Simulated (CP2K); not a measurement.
# C2F2 (SMILES FC#CF): BLYP-D3(BJ)/DZVP-MOLOPT-SR-GTH (core potential)

What is the vertical singlet–triplet gap of C2F2 at BLYP-D3(BJ)/DZVP-MOLOPT-SR-GTH (core potential)? 

The results are computed with CP2K 2026.2.

2 further runs of the same task are left out: 1 that didn't finish, 1 set aside as unsound or not needed.

## 1. The structure to begin with

C2F2: 4 atoms, total charge 0, spin state singlet. SMILES: `FC#CF`. Geometry: relaxed at PBE0-D4/def2-TZVP.

Bond lengths: F1–C2 1.277 Å, C2–C3 1.184 Å, C3–F4 1.277 Å. Angles: F1–C2–C3 180.0°, C2–C3–F4 180.0°.

## 2. A single-point energy at BLYP-D3(BJ)/DZVP-MOLOPT-SR-GTH (core potential)

job.inp reads:

```
&GLOBAL
 PROJECT_NAME job
 RUN_TYPE ENERGY
 PRINT_LEVEL MEDIUM
&END GLOBAL
&FORCE_EVAL
 METHOD Quickstep
 &DFT
  BASIS_SET_FILE_NAME BASIS_MOLOPT
  POTENTIAL_FILE_NAME GTH_POTENTIALS
  &QS
   METHOD GPW
   EPS_DEFAULT 1.0E-10
  &END QS
  &MGRID
   CUTOFF 400
   REL_CUTOFF 50
   NGRIDS 4
  &END MGRID
  &POISSON
   PERIODIC NONE
   POISSON_SOLVER MULTIPOLE
  &END POISSON
  &SCF
   SCF_GUESS ATOMIC
   EPS_SCF 1.0E-06
   MAX_SCF 30
   &OT
    MINIMIZER DIIS
    PRECONDITIONER FULL_ALL
   &END OT
   &OUTER_SCF
    EPS_SCF 1.0E-06
    MAX_SCF 5
   &END OUTER_SCF
  &END SCF
  &XC
   &XC_FUNCTIONAL BLYP
   &END XC_FUNCTIONAL
   &VDW_POTENTIAL
    POTENTIAL_TYPE PAIR_POTENTIAL
    &PAIR_POTENTIAL
     TYPE DFTD3(BJ)
     PARAMETER_FILE_NAME dftd3.dat
     REFERENCE_FUNCTIONAL BLYP
     R_CUTOFF 15
    &END PAIR_POTENTIAL
   &END VDW_POTENTIAL
  &END XC
  &PRINT
   &MOMENTS
    PERIODIC F
    REFERENCE COM
    MAX_MOMENT 1
   &END MOMENTS
   &MO_CUBES
    NLUMO 5
    NHOMO -1
    WRITE_CUBE F
   &END MO_CUBES
   &HIRSHFELD OFF
   &END HIRSHFELD
  &END PRINT
 &END DFT
 &SUBSYS
  &CELL
   ABC 7.3 7.3 10.7
   PERIODIC NONE
  &END CELL
  &COORD
   F      3.499750     3.793100     7.207900
   C      3.602450     3.695300     5.938300
   C      3.697550     3.604700     4.761700
   F      3.800250     3.506900     3.492100
  &END COORD
  &KIND F
   BASIS_SET DZVP-MOLOPT-SR-GTH-q7
   POTENTIAL GTH-BLYP-q7
  &END KIND
  &KIND C
   BASIS_SET DZVP-MOLOPT-SR-GTH-q4
   POTENTIAL GTH-BLYP-q4
  &END KIND
 &END SUBSYS
&END FORCE_EVAL
```

Launch:

```console
$ OMP_NUM_THREADS=1 cp2k.psmp -i job.inp -o job.out
```

Output (excerpt; [...] marks lines left out):

```text
CP2K| version string:                                       CP2K version 2026.2
[...]
 GLOBAL| Method name                                                        CP2K
[...]
 GLOBAL| Run type                                                         ENERGY
[...]
 DFT| Spin restricted Kohn-Sham (RKS) calculation                            RKS
 DFT| Multiplicity                                                             1
[...]
 DFT| Charge                                                                   0
[...]
 FUNCTIONAL| BECKE88:
 FUNCTIONAL| LYP:
[...]
 QS| Method:                                                                 GPW
[...]
 QS| Density cutoff [a.u.]:                                                200.0
[...]
 QS| Relative density cutoff [a.u.]:                                        25.0
[...]
                             - Atoms:                                          4
[...]
                             - Spherical basis functions:                     52
[...]
 Number of electrons:                                                         22
[...]
     1 OT DIIS     0.15E+00    0.5     0.23618152       -57.2691846562 -5.73E+01
[...]
     2 OT DIIS     0.15E+00    0.6     0.00000065       -59.6641262913 -4.90E-11
  *** SCF run converged in     2 steps ***
[...]
  Overlap energy of the core charge distribution:               0.00002060197762
  Self energy of the core charge distribution:               -155.98214784338481
  Core Hamiltonian energy:                                     44.72717654333542
  Hartree energy:                                              64.26973893478547
  Exchange-correlation energy:                                -12.67565023114433
  Dispersion energy:                                           -0.00326429683222
  Total energy:                                               -59.66412629126287
[...]
                     Mulliken Population Analysis
 #  Atom  Element  Kind  Atomic population                           Net charge
       1     F        1          7.154791                             -0.154791
       2     C        2          3.845212                              0.154788
       3     C        2          3.845206                              0.154794
       4     F        1          7.154790                             -0.154790
 # Total charge                             22.000000                  0.000000
[...]
  Dipole moment [Debye]
    X=  0.1581913E-05 Y= -0.1708515E-05 Z= -0.2189807E-04  Total=      0.0000220
[...]
 HOMO - LUMO gap [eV] :    6.752077
 ENERGY| Total FORCE_EVAL ( QS ) energy [hartree]            -59.664126291262868
[...]
```

It took 20 s on 1 thread of Arm Neoverse V1, shared host; peak memory 0.53 GiB.

## 3. The triplet

qs.inp reads:

```
&GLOBAL
    PROJECT_NAME qs
    RUN_TYPE ENERGY
    PRINT_LEVEL MEDIUM
&END GLOBAL

&FORCE_EVAL
    METHOD QS
    &DFT
        BASIS_SET_FILE_NAME BASIS_MOLOPT
        POTENTIAL_FILE_NAME GTH_POTENTIALS
        CHARGE 0
        MULTIPLICITY 3
        UKS T
        &QS
            METHOD GPW
            EPS_DEFAULT 1.0E-10
        &END QS
        &MGRID
            CUTOFF 400
            REL_CUTOFF 50
            NGRIDS 4
        &END MGRID
        &POISSON
            PERIODIC NONE
            POISSON_SOLVER MULTIPOLE
        &END POISSON
        &SCF
            SCF_GUESS ATOMIC
            EPS_SCF 1.0E-06
            MAX_SCF 40
            &OT ON
                MINIMIZER CG
                PRECONDITIONER FULL_SINGLE_INVERSE
                LINESEARCH 3PNT
            &END OT
            &OUTER_SCF
                EPS_SCF 1.0E-06
                MAX_SCF 10
            &END OUTER_SCF
        &END SCF
        &XC
            &XC_FUNCTIONAL BLYP
            &END XC_FUNCTIONAL
            &VDW_POTENTIAL
                POTENTIAL_TYPE PAIR_POTENTIAL
                &PAIR_POTENTIAL
                    TYPE DFTD3(BJ)
                    PARAMETER_FILE_NAME dftd3.dat
                    REFERENCE_FUNCTIONAL BLYP
                    R_CUTOFF 15
                &END PAIR_POTENTIAL
            &END VDW_POTENTIAL
        &END XC
        &PRINT
            &MOMENTS
                PERIODIC F
                REFERENCE COM
                MAX_MOMENT 1
            &END MOMENTS
            &MO_CUBES
                NLUMO 3
                NHOMO -1
                WRITE_CUBE F
            &END MO_CUBES
            &HIRSHFELD OFF
            &END HIRSHFELD
        &END PRINT
    &END DFT
    &SUBSYS
        &CELL
            ABC [angstrom] 7.3 7.3 10.7
            PERIODIC NONE
        &END CELL
        &COORD
            F     -0.136400     0.128000     1.852800
            C     -0.033700     0.030200     0.583200
            C      0.061400    -0.060400    -0.593400
            F      0.164100    -0.158200    -1.863000
        &END COORD
        &TOPOLOGY
            &CENTER_COORDINATES
            &END CENTER_COORDINATES
        &END TOPOLOGY
        &KIND F
            BASIS_SET DZVP-MOLOPT-SR-GTH-q7
            POTENTIAL GTH-BLYP-q7
        &END KIND
        &KIND C
            BASIS_SET DZVP-MOLOPT-SR-GTH-q4
            POTENTIAL GTH-BLYP-q4
        &END KIND
    &END SUBSYS
&END FORCE_EVAL
```

Launch:

```console
$ OMP_NUM_THREADS=1 cp2k.psmp qs.inp > qs.out
```

Output (excerpt; [...] marks lines left out):

```text
CP2K| version string:                                       CP2K version 2026.2
[...]
 GLOBAL| Method name                                                        CP2K
[...]
 GLOBAL| Run type                                                         ENERGY
[...]
 DFT| Spin unrestricted (spin-polarized) Kohn-Sham calculation               UKS
 DFT| Multiplicity                                                             3
[...]
 DFT| Charge                                                                   0
[...]
 FUNCTIONAL| BECKE88:
 FUNCTIONAL| LYP:
[...]
 QS| Method:                                                                 GPW
[...]
 QS| Density cutoff [a.u.]:                                                200.0
[...]
 QS| Relative density cutoff [a.u.]:                                        25.0
[...]
                             - Atoms:                                          4
[...]
                             - Spherical basis functions:                     52
[...]
 Number of electrons:                                                         12
[...]
     1 OT CG       0.64E-01    1.0     0.10182203       -57.4669022186 -5.75E+01
[...]
    20 OT CG       0.98E-01    1.1     0.00000082       -59.4399370822 -1.51E-10
  *** SCF run converged in    20 steps ***
[...]
  Overlap energy of the core charge distribution:               0.00002060197762
  Self energy of the core charge distribution:               -155.98214784338481
  Core Hamiltonian energy:                                     45.00653612956609
  Hartree energy:                                              64.22624708467279
  Exchange-correlation energy:                                -12.68732875822144
  Dispersion energy:                                           -0.00326429683222
  Total energy:                                               -59.43993708222198
[...]
  Dipole moment [Debye]
    X=  0.9652620E-06 Y= -0.2111167E-04 Z=  0.7777006E-05  Total=      0.0000225
[...]
 HOMO - LUMO gap [eV] :    0.575021
 ENERGY| Total FORCE_EVAL ( QS ) energy [hartree]            -59.439937082221981
[...]
```

Run time: 3.7 min. Hardware: 1 thread of Arm Neoverse V1, shared host; peak memory 0.66 GiB.

## 4. Summary of results

Level: BLYP-D3(BJ)/DZVP-MOLOPT-SR-GTH (core potential).

```
                                        quantity         value
                           singlet: total energy  -59.66413 Eh
                          singlet: dipole moment        0.00 D
                            singlet: HOMO energy      -6.48 eV
                            singlet: LUMO energy       0.28 eV
                          singlet: HOMO–LUMO gap       6.75 eV
                      singlet: dispersion energy  -8.57 kJ/mol
                           triplet: total energy  -59.43994 Eh
                          triplet: dipole moment        0.00 D
     triplet: HOMO energy (highest over α and β)      -0.63 eV
                      triplet: dispersion energy  -8.57 kJ/mol
                                   triplet: ⟨S²⟩         2.003
vertical energy of the triplet above the singlet      6.100 eV
```

At this shape the triplet lies 6.10 eV (589 kJ/mol) above the singlet.
